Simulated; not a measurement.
in.yaml

```yaml
crystal:
  periodic: [false, false, false]
  atoms:
    - {symbol: Al, position_ang: [0.000000, -0.281835, 2.028359]}
    - {symbol: Ga, position_ang: [0.000000, 0.366101, -0.374949]}
    - {symbol: F, position_ang: [0.000000, -1.038096, -1.449566]}
    - {symbol: H, position_ang: [0.000000, 1.786664, -1.038005]}
basis:
  gaussian: {orbitals: STO-3G}
total_charge: 1
magnetization: {spin_polarized: false, initial_magnetization: 3}
correlation: {method: fic_mrcisd_q, electrons: all}
accuracy: high
```

```sh
$ dft run in.yaml --threads 1 --pin off --events-out ev --progress --plain --max-ram 2393MiB
```

Question: What does the program do with this input?

Answer: Refused. The input was made wrong on purpose (method needs an active space), so the run isn't a sound calculation of what was asked.
```
Error: this correlation method needs an active space: name one as the reference
```

Cost: the CCSD(T)/STO-3G run behind this (4 atoms in its input) lasted 0.04 s of wall time on one thread of Intel Xeon at 2.5 GHz. The host was shared with other jobs. The program was a development build.
